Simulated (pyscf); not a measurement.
H₂As–InH₂ + silane (SiH₄) → H₃Si–AsH–InH₂ + hydrogen (H₂) (four-centre exchange; singlet surface; As–H, H–Si broken, As–Si, H–H formed). Single points on ωB97X-D3(BJ)/def2-SVP structures (PySCF, gas phase). Energies in eV from the separated reactants.

```csv
level,barrier,reaction energy
ωB97X-D3(BJ)/def2-TZVP,…,-0.41
PBE/def2-TZVP,…,…
r²SCAN/def2-TZVP,2.37,-0.22
B3LYP-D3(BJ)/def2-TZVP,2.62,-0.12
PBE0-D3(BJ)/def2-TZVP,2.35,-0.23
ωB97M-D3(BJ)/def2-TZVP,2.72,-0.10
```

**Question.** Some entries are withheld; supply them.

**Answer.** 
- ωB97X-D3(BJ)/def2-TZVP, barrier: 2.47
- PBE/def2-TZVP, barrier: 2.28
- PBE/def2-TZVP, reaction energy: -0.18

The functionals in the table span 0.44 eV in this barrier, from PBE to ωB97M-D3(BJ). On the reactant side the descent ends in a complex, 0.26 eV under the separated species and 2.73 eV under the saddle at ωB97X-D3(BJ)/def2-TZVP. On the product side the descent ends in an adduct with a In–Si contact (not fully relaxed), 0.05 eV under the separated species and 2.93 eV under the saddle at ωB97X-D3(BJ)/def2-TZVP. At the saddle there is also a short H–Si contact that neither side keeps. From the product side, H₃Si–AsH• + InH₂• + H₂ lies, by one bond made or cut, 0.33 eV under this saddle at ωB97M-D3(BJ). The same reactants have a lower exit, to AsH₂• + InH₂• + SiH₄ (no saddle counted: cutting one bond costs +2.47 eV at ωB97M-D3(BJ), against +2.72 eV here). H₃Si–AsH–InH₂ is bent at As so that In and Si come close; this is no dative bond from Si, which has no lone pair here. One saddle was located; it need not be the lowest between these sides. Elements up to Kr have no core potential and no relativistic terms here. Elements past Kr carry the def2 core potentials, without spin-orbit coupling.
